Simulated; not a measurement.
## Which isomer of CH5BN+ gives these data?

These gas-phase data were calculated for one isomer of CH5BN+ at B3LYP-D3(BJ)/def2-SVP (harmonic, unscaled wavenumbers; equilibrium rotational constants with average atomic masses):

- rotational constants: 53.88, 9.876, 8.825 GHz
- all wavenumbers above 1500 cm⁻¹: 3458, 3194, 3183, 3070, 2850, 1639

Candidates:

(1) `B1C[NH2+]1`, a singlet
(2) `B=[NH+]C`, a singlet
(3) `CB=[NH2+]`, a singlet

Which candidate do the data belong to?

Candidate (2). The band at 2850 cm⁻¹ lies where the B–H stretch is expected; (3) has no mode between 2350 and 2900 cm⁻¹. 1 mode lies between 3250 and 3800 cm⁻¹, one for each N–H bond, while (1) has 2.

The same quantities for all candidates:

```
     rotational constants (GHz)         wavenumbers above 1500 cm⁻¹  E above the lowest, B3LYP-D3(BJ)/def2-SVP (kcal/mol)
(1)          22.21, 20.52, 12.3  3518, 3433, 3207, 3115, 2811, 1548                                                  40.1
(2)         53.88, 9.876, 8.825  3458, 3194, 3183, 3070, 2850, 1639                                                  30.1
(3)         106.7, 7.135, 6.995  3565, 3487, 3121, 3079, 2998, 1765                                                   0.0
```

Harmonic stretches to hydrogen usually lie a few per cent above observed fundamentals. Each candidate is one conformer. Programs: an electronic-structure code.

Timing: 6 timed runs behind this (inputs of 8 atoms) took 6.3 to 32 s of wall time each (median 23 s), on 2 threads of Arm Neoverse V1. Launch command: `dft run input.yaml --threads 2 --pin off --max-ram 4350MiB --events-out events.jsonl --progress --plain --runs-dir runs`. The hosts were shared with other jobs. The program was a development build.
